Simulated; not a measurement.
**CAl: test of scalar relativity**

Wanted for CAl: a test of scalar relativity.

All numbers are computed with the Python package of the program. The levels of theory stand in the script.

## (1) The system

Bond lengths: Al1–C2 1.905 Å.

The script holds or builds the structure itself.

## (2) The script

The input, x2c_cal.py:

```python
"""Scalar relativity in CAl."""

import dft as az
import numpy as np

system = (
    az.Crystal.molecule()
    .atom("Al", [0.0, 0.0, 0.0])
    .atom("C", [0.0, 0.0, 1.905])
)

calculation = system.calculation().functional("PBE0", dispersion="d4").spin("collinear", total=3).forces()
# a set contracted for a scalar-relativistic Hamiltonian goes with the relativistic run
sets = {"none": "cc-pVTZ", "scalar": "cc-pVTZ-DK"}
found = {kind: calculation.basis(gaussian=basis).pseudopotentials(relativity=kind).run(threads=1, pin="off").report for kind, basis in sets.items()}
for kind, each in found.items():
    dipole = 4.803205 * np.linalg.norm(each["charge_distribution"]["dipole_moment_e_ang"])
    print(f"{kind:7s} E = {each['free_energy_ev']:.4f} eV  dipole {dipole:.3f} D  largest force component {np.abs(each['forces_ev_ang']).max():.4f} eV/A")
print(f"relativity lowers the total energy by {found['none']['free_energy_ev'] - found['scalar']['free_energy_ev']:.3f} eV")
```

## (3) Running it

On the command line:

```sh
$ python x2c_cal.py
```

What it wrote:

```text
none    E = -7624.2433 eV  dipole 1.487 D  largest force component 0.9755 eV/A
scalar  E = -7636.6251 eV  dipole 1.500 D  largest force component 0.9733 eV/A
relativity lowers the total energy by 12.382 eV
```

Run time: 2.5 s. Hardware: 1 thread of Arm Neoverse V2, shared host; peak memory 0.19 GiB.

## (4) Run by run

From the records of these 2 runs:

```
run       basis  relativity  energy (eV)  <S²>  SCF cycles  CPU time (s)
  1     cc-pVTZ        none   -7624.2433  3.75          18           1.1
  2  cc-pVTZ-DK      scalar   -7636.6251  3.75          18           1.1
```

## (5) What came out

| quantity | value |
| --- | --- |
| relativistic lowering of the total energy | 12.382 eV |
| runs compared | 2 |

**Reading.** The total moves by -12.4 eV, nearly all in the cores, and the dipole from 1.49 to 1.50 D. Notes:
- The geometry is a force-field or estimated start, not a minimum of this method. The basis set changes with the Hamiltonian (a set recontracted for scalar relativity), and most of the change in the total lies in the cores.
- The run takes the species as open-shell (spin multiplicity 4), which needn't be its ground state.
- The spin state was assumed, and another may lie lower.
